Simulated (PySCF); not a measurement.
**$^{17}$O chemical shifts**

- NMR shieldings at PBE0/pcSseg-1/GIAO
- coordinates at the PBE0-D3(BJ)/def2-SVP level
- program: PySCF 2.14
- relativity neglected, one averaged value for each set of equivalent atoms, in vacuum, one computed conformer

Shieldings were converted by a linear fit to measured shifts: $^{17}$O: δ = 261.00 − 0.871σ (rms 11.6 ppm, 25 shifts vs liquid water, solution or neat liquid). Occasional misses reach two or three times the rms, and more in compound classes unlike the fitted ones.

Question: Give the $^{17}$O shifts of `CCS(=O)(=O)O`.

Answer: 
```
                                 compound                environment  δ (ppm)
[CH3:1][CH2:2][S:3](=[O:4])(=[O:5])[OH:6]      O4/5: S=O oxygen (×2)    181.1
[CH3:1][CH2:2][S:3](=[O:4])(=[O:5])[OH:6]  O6: oxygen bonded to S, H    150.0
```

Question: Match the shifts 329.8, 236.9, -27.7 ppm to `CO`, `CC(C)C(N)=O`, `c1ccoc1`.

Answer: 329.8: CC(C)C(N)=O (amide-type carbonyl oxygen); 236.9: c1ccoc1 (aromatic ring oxygen); -27.7: CO (alcohol oxygen).

In solution the two oxygens of a carboxylic acid give one averaged line by proton exchange, and hydrogen bonding shields acid and N–H amide carbonyl oxygens by tens of ppm; neither is in these numbers.

Cost: 4 timed runs behind this (PBE0/pcSseg-1 NMR shielding; inputs of 6 to 15 atoms) needed 1.4 to 15 s of wall time each, on one thread of Intel Xeon at 2.3 GHz (where recorded). Some hosts were shared with other jobs.
